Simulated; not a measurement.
## Pulling the pair apart

The pair of CH₂O (SMILES C=O, atoms 1–4) and CH₂O (SMILES C=O, atoms 5–8), both closed shells, in one local arrangement (a lower one may exist), relaxed at PBE0-D4/def2-TZVP:

```tsv
atom	x (Å)	y (Å)	z (Å)
C1	-0.0078	-0.0406	-1.5491
O2	0.7424	-0.9349	-1.2704
H3	-1.0941	-0.2030	-1.6791
H4	0.3464	0.9938	-1.7164
C5	0.0098	0.0386	1.5597
O6	-0.6378	0.7944	0.8910
H7	0.6462	-0.7405	1.0996
H8	-0.0052	0.0924	2.6648
```

CH₂O is shifted rigidly along the line between the mean atom positions of the two fragments (negative: closer). Counterpoise interaction energies in kJ/mol. Program: an electronic-structure code. Basis: def2-TZVPPD. Cores are frozen in the correlated methods. B3LYP uses VWN-RPA correlation.

```
shift (Å)    MP2     HF  B3LYP-D4
    -0.27   -9.1    5.2     -13.6
    -0.13  -13.7   -3.7     -17.7
     0.00  -15.5   -8.6     -19.1
     0.13  -15.8  -11.0     -18.9
     0.32  -14.7  -12.1     -17.2
     0.66  -11.5  -10.9     -13.1
     1.33   -6.3   -6.9      -6.9
     2.65   -2.2   -2.8      -2.4
```

(1) What does CCSD(T) give at these shifts? (To be estimated.)

The T1 diagnostic stays at or below 0.018.

Results:

(1) The calculation gives: -8.0, -13.1, -15.3, -15.7, -14.9, -11.7, -6.5, -2.3 kJ/mol. For zero shift, CCSD(T) at an estimated basis limit (MP2 extrapolated from triple and quadruple zeta, plus CCSD(T) − MP2 in triple zeta) gives -17.9 kJ/mol. These are counterpoise interaction energies, counted from the two frozen fragments.

For scale, one of the runs: CCSD(T)/def2-TZVPPD, 222 basis functions, launched by `dft run in.yaml --threads 4 --pin off --events-out ev --progress --plain --max-ram 9574MiB`. Time: 17 s of wall clock on 4 CPU threads of an Intel Xeon 6975P-C; the host was shared. Peak host memory: 4.1 GiB.
